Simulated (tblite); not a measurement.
Species: 1,3,5-trioxane, C₃H₆O₃.
Cartesian coordinates in Å at the GFN2-xTB level; atoms count from 1:
```xyz
12
C3H6O3 angstrom
C      1.269    0.019    0.379
O      0.402    0.914    1.016
C     -0.792    1.021    0.294
O     -1.404   -0.223    0.104
C     -0.516   -1.105   -0.522
O      0.683   -1.237    0.190
H      2.134   -0.118    1.029
H      1.579    0.437   -0.603
H     -0.587    1.489   -0.693
H     -1.475    1.636    0.879
H     -0.300   -0.747   -1.551
H     -0.992   -2.086   -0.546
```

Level: GFN2-xTB in tblite, geometry and Hessian alike; calculated harmonic values, unscaled, isolated species. Errors from tens to a few hundred cm⁻¹ against measured bands are possible. One conformer, not necessarily the lowest.

Harmonic wavenumbers (cm⁻¹): 277.3, 277.9, 431.7, 509.2, 509.2, 756.9, 946.8, 961.8, 962.2, 988.1, 1028.0, 1028.1, 1109.4, 1109.7, 1171.5, 1184.0, 1274.6, 1274.7, 1327.1, 1338.6, 1338.7, 1438.6, 1438.9, 1442.5, 2750.4, 2751.5, 2759.6, 3010.4, 3013.0, 3014.0.

A = 5319, B = 5318, C = 2948 MHz; mass 90.032 u (most abundant isotopes); point group C3v, symmetry number 3.

Question: Zero-point energy?

Answer: ½Σν̃ = 20712 cm⁻¹ = 59.22 kcal/mol.

Question: Entropy at 298.15 K, 1 bar (ideal gas, RRHO, classical rotation)?

Answer: Translation 39.43, rotation 23.58, vibration 6.45: S = 69.5 cal/(mol K).

Question: And Cp and H(298.15 K) − H(0)?

Answer: Cp = 20.31 cal/(mol K), of which vibrations give 12.36 (their classical limit is 30 R = 59.6); H(298.15 K) − H(0) = 3.69 kcal/mol without the zero-point energy, 1.32 from vibrations.

Question: How do the functions run with temperature in this model?

Answer: 
```tsv
T (K)	S (cal/(mol K))	Cp (cal/(mol K))	H − H(0) (kcal/mol)	G − H(0) (kcal/mol)	ln q(vib)
50	48.8	8.0	0.40	-2.04	0.00
100	54.7	9.5	0.83	-4.65	0.04
373.15	74.6	25.4	5.40	-22.42	1.64
500	83.1	33.3	9.14	-32.43	2.86
750	98.9	44.1	18.93	-55.22	5.66
1000	112.6	50.9	30.87	-81.69	8.56
```

q(vib) and H(0) count from the zero-point level.

Question: Which modes carry the vibrational entropy at 298.15 K?

Answer: 277.3 cm⁻¹: 1.55; 277.9 cm⁻¹: 1.55; 431.7 cm⁻¹: 0.85; 509.2 cm⁻¹: 0.64; 509.2 cm⁻¹: 0.64; 756.9 cm⁻¹: 0.25 cal/(mol K); the other 24 give 0.99 together.

Question: What must be added to the electronic energy to get the Gibbs energy at 298.15 K and 1 bar?

Answer: ZPE + [H(298.15 K) − H(0)] − T·S = 59.22 + 3.69 − 20.71 = 42.20 kcal/mol.

Hindered rotation and anharmonicity are outside this model. Other conformers, if any are populated, would add a mixing term that is left out.
